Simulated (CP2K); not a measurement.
# MP2/aug-cc-pVDZ run of SiH3Cl (chlorosilane)

What is the energy change on altering one bond length of SiH3Cl (chlorosilane) at MP2/aug-cc-pVDZ? 

The results are computed with CP2K 2026.2.

3 further runs of the same task are left out: 3 that didn't finish.

## 1. Starting point

SiH3Cl: 5 atoms, total charge 0, spin state singlet. SMILES: `[SiH3]Cl`. The shape is that of a PBE0-D4/def2-TZVP optimisation.

Bond lengths: Si1–Cl2 2.054 Å, Si1–H3 1.481 Å, Si1–H4 1.481 Å, Si1–H5 1.481 Å. Angles: Cl2–Si1–H3 108.5°, Cl2–Si1–H4 108.5°, Cl2–Si1–H5 108.5°, H3–Si1–H4 110.4°, H3–Si1–H5 110.4°, H4–Si1–H5 110.4°.

## 2. The energy at MP2/aug-cc-pVDZ

Input file gas.inp:

```
&GLOBAL
 PROJECT gas
 RUN_TYPE ENERGY
 PRINT_LEVEL MEDIUM
&END GLOBAL
&FORCE_EVAL
 METHOD Quickstep
 &DFT
  BASIS_SET_FILE_NAME ./aug_cc_pvdz.basis
  POTENTIAL_FILE_NAME POTENTIAL
  CHARGE 0
  MULTIPLICITY 1
  ! Quickstep
  &QS
   METHOD GAPW
   EPS_DEFAULT 1.0E-10
  &END QS
  &MGRID
   CUTOFF 280
   REL_CUTOFF 50
   NGRIDS 4
  &END MGRID
  ! no periodic images
  &POISSON
   PERIODIC NONE
   POISSON_SOLVER MULTIPOLE
  &END POISSON
  &SCF
   SCF_GUESS ATOMIC
   EPS_SCF 1.0E-07
   MAX_SCF 80
   ADDED_MOS 10
   &DIAGONALIZATION
    ALGORITHM STANDARD
   &END DIAGONALIZATION
   &MIXING
    METHOD DIRECT_P_MIXING
    ALPHA 0.4
   &END MIXING
  &END SCF
  &XC
   &XC_FUNCTIONAL NONE
   &END XC_FUNCTIONAL
   ! exact exchange
   &HF
    FRACTION 1
    &SCREENING
     EPS_SCHWARZ 1.0E-10
     SCREEN_ON_INITIAL_P F
    &END SCREENING
    &INTERACTION_POTENTIAL
     POTENTIAL_TYPE COULOMB
    &END INTERACTION_POTENTIAL
    &MEMORY
     MAX_MEMORY 1050
    &END MEMORY
   &END HF
   &WF_CORRELATION
    &MP2
     METHOD DIRECT_CANONICAL
    &END MP2
    MEMORY 900
   &END WF_CORRELATION
  &END XC
  &PRINT
   &MOMENTS
    PERIODIC F
    REFERENCE COM
    MAX_MOMENT 1
   &END MOMENTS
   &MO ON
    ENERGIES T
    OCCUPATION_NUMBERS T
    NDIGITS 6
    &EACH
     QS_SCF 0
    &END EACH
    ADD_LAST NUMERIC
   &END MO
   &LOWDIN ON
   &END LOWDIN
   &HIRSHFELD OFF
   &END HIRSHFELD
  &END PRINT
 &END DFT
 ! atoms, cell and kinds
 &SUBSYS
  ! box in angstrom
  &CELL
   ABC [angstrom] 11.4 10.7 11
   PERIODIC NONE
  &END CELL
  &COORD
   Si    -0.112000     0.018600    -0.030900
   Cl     1.838300    -0.513500     0.329900
   H     -0.950900    -0.488300     1.079100
   H     -0.534700    -0.585700    -1.314900
   H     -0.190800     1.495400    -0.104700
  &END COORD
  &TOPOLOGY
   &CENTER_COORDINATES
   &END CENTER_COORDINATES
  &END TOPOLOGY
  &KIND Si
   BASIS_SET aug-cc-pVDZ
   POTENTIAL ALL
   LEBEDEV_GRID 194
   RADIAL_GRID 100
  &END KIND
  &KIND Cl
   BASIS_SET aug-cc-pVDZ
   POTENTIAL ALL
   LEBEDEV_GRID 194
   RADIAL_GRID 100
  &END KIND
  &KIND H
   BASIS_SET aug-cc-pVDZ
   POTENTIAL ALL
   LEBEDEV_GRID 194
   RADIAL_GRID 100
  &END KIND
 &END SUBSYS
&END FORCE_EVAL
```

Run with:

```sh
$ OMP_NUM_THREADS=1 cp2k.psmp -i gas.inp -o gas.out
```

The program printed:

```text
CP2K| version string:                                       CP2K version 2026.2
[...]
 GLOBAL| Method name                                                        CP2K
[...]
 GLOBAL| Run type                                                         ENERGY
[...]
 DFT| Spin restricted Kohn-Sham (RKS) calculation                            RKS
 DFT| Multiplicity                                                             1
[...]
 DFT| Charge                                                                   0
[...]
 QS| Method:                                                                GAPW
[...]
 QS| Density cutoff [a.u.]:                                                140.0
[...]
 QS| Relative density cutoff [a.u.]:                                        25.0
[...]
                             - Atoms:                                          5
[...]
                             - Spherical basis functions:                     81
[...]
 Number of electrons:                                                         34
[...]
     1 P_Mix/Diag. 0.40E+00    6.1     1.00715595      -750.3322213414 -7.50E+02
[...]
    18 DIIS/Diag.  0.14E-07    0.4     8.4833E-09      -750.2257084191 -2.27E-13
  *** SCF run converged in    18 steps ***
[...]
  Overlap energy of the core charge distribution:               0.00000011267290
  Self energy of the core charge distribution:               -328.73425551804496
  Core Hamiltonian energy:                                   -426.17040415473468
  Hartree energy:                                              79.50784056771349
  Exchange-correlation energy:                                  0.00000000000000
  Hartree-Fock Exchange energy:                               -49.03383392549813
[...]
                     Mulliken Population Analysis
 #  Atom  Element  Kind  Atomic population                           Net charge
       1     Si       1         13.262676                              0.737324
       2     Cl       2         17.530288                             -0.530288
       3     H        3          1.069282                             -0.069282
       4     H        3          1.069081                             -0.069081
       5     H        3          1.068672                             -0.068672
 # Total charge                             34.000000                 -0.000000
[...]
  Dipole moment [Debye]
    X= -0.1487342E+01 Y=  0.4104871E+00 Z= -0.2772355E+00  Total=      1.5676565
[...]
 ENERGY| Total FORCE_EVAL ( QS ) energy [hartree]           -750.499269173340849
[...]
```

Wall time 19 s (1 thread of Arm Neoverse V2, shared host); peak memory 0.67 GiB.

## 3. The distorted shape

Input file qs.inp:

```
&GLOBAL
  PROJECT_NAME qs
  RUN_TYPE ENERGY
  PRINT_LEVEL MEDIUM
&END GLOBAL
&FORCE_EVAL
  METHOD QS
  &DFT
    BASIS_SET_FILE_NAME ./aug_cc_pvdz.basis
    POTENTIAL_FILE_NAME POTENTIAL
    CHARGE 0
    MULTIPLICITY 1
    &QS
      METHOD GAPW
      EPS_DEFAULT 1.0E-10
    &END QS
    &MGRID
      CUTOFF 280
      REL_CUTOFF 50
      NGRIDS 4
    &END MGRID
    &POISSON
      PERIODIC NONE
      POISSON_SOLVER MULTIPOLE
    &END POISSON
    &SCF
      SCF_GUESS ATOMIC
      EPS_SCF 1.0E-06
      MAX_SCF 40
      &OT ON
        MINIMIZER CG
        PRECONDITIONER FULL_SINGLE_INVERSE
        LINESEARCH 3PNT
      &END OT
      &OUTER_SCF
        EPS_SCF 1.0E-06
        MAX_SCF 10
      &END OUTER_SCF
    &END SCF
    &XC
      &XC_FUNCTIONAL NONE
      &END XC_FUNCTIONAL
      &HF
        FRACTION 1
        &SCREENING
          EPS_SCHWARZ 1.0E-10
          SCREEN_ON_INITIAL_P F
        &END SCREENING
        &INTERACTION_POTENTIAL
          POTENTIAL_TYPE COULOMB
        &END INTERACTION_POTENTIAL
        &MEMORY
          MAX_MEMORY 1050
        &END MEMORY
      &END HF
      &WF_CORRELATION
        &MP2
          METHOD DIRECT_CANONICAL
        &END MP2
        MEMORY 900
      &END WF_CORRELATION
    &END XC
    &PRINT
      &MOMENTS
        PERIODIC F
        REFERENCE COM
        MAX_MOMENT 1
      &END MOMENTS
      &MO_CUBES
        NLUMO 5
        NHOMO -1
        WRITE_CUBE F
      &END MO_CUBES
      &LOWDIN ON
      &END LOWDIN
      &HIRSHFELD OFF
      &END HIRSHFELD
    &END PRINT
  &END DFT
  &SUBSYS
    &CELL
      ABC [angstrom] 11.4 12.5 11
      PERIODIC NONE
    &END CELL
    &COORD
      UNIT bohr
      Si    -0.0329606    -3.3136915     0.1089578
      Cl     3.6525723    -4.3192147     0.7907710
      H     -1.6182518    -4.2715936     2.2065538
      H     -0.8317478    -4.4556529    -2.3174505
      H     -0.3605597     2.8258964    -0.1978543
    &END COORD
    &TOPOLOGY
      &CENTER_COORDINATES
      &END CENTER_COORDINATES
    &END TOPOLOGY
    &KIND Si
      BASIS_SET aug-cc-pVDZ
      POTENTIAL ALL
      LEBEDEV_GRID 194
      RADIAL_GRID 100
    &END KIND
    &KIND Cl
      BASIS_SET aug-cc-pVDZ
      POTENTIAL ALL
      LEBEDEV_GRID 194
      RADIAL_GRID 100
    &END KIND
    &KIND H
      BASIS_SET aug-cc-pVDZ
      POTENTIAL ALL
      LEBEDEV_GRID 194
      RADIAL_GRID 100
    &END KIND
  &END SUBSYS
&END FORCE_EVAL
```

Run with:

```sh
$ OMP_NUM_THREADS=1 cp2k.psmp -i qs.inp -o qs.out
```

The program printed (excerpt; [...] marks lines left out):

```text
CP2K| version string:                                       CP2K version 2026.2
[...]
 GLOBAL| Method name                                                        CP2K
[...]
 GLOBAL| Run type                                                         ENERGY
[...]
 DFT| Spin restricted Kohn-Sham (RKS) calculation                            RKS
 DFT| Multiplicity                                                             1
[...]
 DFT| Charge                                                                   0
[...]
 QS| Method:                                                                GAPW
[...]
 QS| Density cutoff [a.u.]:                                                140.0
[...]
 QS| Relative density cutoff [a.u.]:                                        25.0
[...]
                             - Atoms:                                          5
[...]
                             - Spherical basis functions:                     81
[...]
 Number of electrons:                                                         34
[...]
     1 OT CG       0.64E-01    6.1     1.22553903      -671.9887007033 -6.72E+02
[...]
    38 OT CG       0.14E-02    0.4     0.00000094      -750.0297290407 -3.41E-12
  *** SCF run converged in    38 steps ***
[...]
  Overlap energy of the core charge distribution:               0.00000007735351
  Self energy of the core charge distribution:               -328.73425551804496
  Core Hamiltonian energy:                                   -426.52600553972792
  Hartree energy:                                              79.87240791353966
  Exchange-correlation energy:                                  0.00000000000000
  Hartree-Fock Exchange energy:                               -48.78049923864042
[...]
                     Mulliken Population Analysis
 #  Atom  Element  Kind  Atomic population                           Net charge
       1     Si       1         13.295089                              0.704911
       2     Cl       2         17.449413                             -0.449413
       3     H        3          1.017486                             -0.017486
       4     H        3          1.017288                             -0.017288
[...]
  Dipole moment [Debye]
    X= -0.8027777E+00 Y= -0.3421850E+01 Z= -0.1083277E-02  Total=      3.5147565
[...]
 HOMO - LUMO gap [eV] :    6.958849
[...]
 ENERGY| Total FORCE_EVAL ( QS ) energy [hartree]           -750.327721100053964
[...]
```

Wall time 3.4 min (1 thread of Arm Neoverse V2, shared host); peak memory 0.74 GiB.

## 4. Results

Level: MP2/aug-cc-pVDZ.

| quantity | value |
| --- | --- |
| first shape: total energy | -750.49927 Eh |
| first shape: dipole moment (of the density that the program reports) | 1.57 D |
| first shape: HOMO energy (Hartree–Fock orbitals) | -12.28 eV |
| first shape: LUMO energy (Hartree–Fock orbitals) | 1.07 eV |
| first shape: HOMO–LUMO gap (Hartree–Fock orbitals) | 13.35 eV |
| first shape: correlation energy | -273.6 mEh |
| distorted shape: total energy | -750.32772 Eh |
| distorted shape: dipole moment (of the density that the program reports) | 3.51 D |
| distorted shape: HOMO energy (Hartree–Fock orbitals) | -8.28 eV |
| distorted shape: LUMO energy (Hartree–Fock orbitals) | -1.32 eV |
| distorted shape: HOMO–LUMO gap (Hartree–Fock orbitals) | 6.96 eV |
| distorted shape: correlation energy | -298.0 mEh |
| energy change with the Si1–H5 bond stretched from 1.481 to 3.258 Å | 4.668 eV |

One bond (distorted shape) is far stretched, which a spin-restricted single reference describes badly; perturbation theory on it can break down and give far too much correlation. With the Si1–H5 bond stretched from 1.481 to 3.258 Å the energy rises by 4.67 eV (450 kJ/mol). The first shape isn't relaxed at this level, so the change isn't measured from a minimum. A restricted reference can't describe the breaking bond well at this length.
